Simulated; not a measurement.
System: rutile TiO2. Method: RPBE (PAW).

Run with plane-wave cutoff 520 eV, 8×8×12 k mesh (along the axes of the cell as run), Fermi–Dirac smearing 0.01 eV, no spin polarisation, scalar-relativistic PAW data made under PBE.

Properties against volume:

Shape and atoms are relaxed at each volume within the rutile symmetry (P4_2/mnm), so polar distortions, to which GGAs make stretched rutile prone, are left out.

```json
[
 {"V (Å³/atom)": "10.477", "P (GPa)": "8.40", "direct gap at Γ (eV)": "1.891", "c (Å)": "2.959", "a (Å)": "4.609"},
 {"V (Å³/atom)": "10.695", "P (GPa)": "3.92", "direct gap at Γ (eV)": "1.877", "c (Å)": "2.970", "a (Å)": "4.648"},
 {"V (Å³/atom)": "10.913", "P (GPa)": "0.00", "direct gap at Γ (eV)": "1.872", "c (Å)": "2.980", "a (Å)": "4.688"},
 {"V (Å³/atom)": "11.132", "P (GPa)": "-3.40", "direct gap at Γ (eV)": "1.877", "c (Å)": "2.988", "a (Å)": "4.728"},
 {"V (Å³/atom)": "11.350", "P (GPa)": "-6.32", "direct gap at Γ (eV)": "1.892", "c (Å)": "2.994", "a (Å)": "4.769"}
]
```

The gap at Γ does not follow one straight line over these volumes.
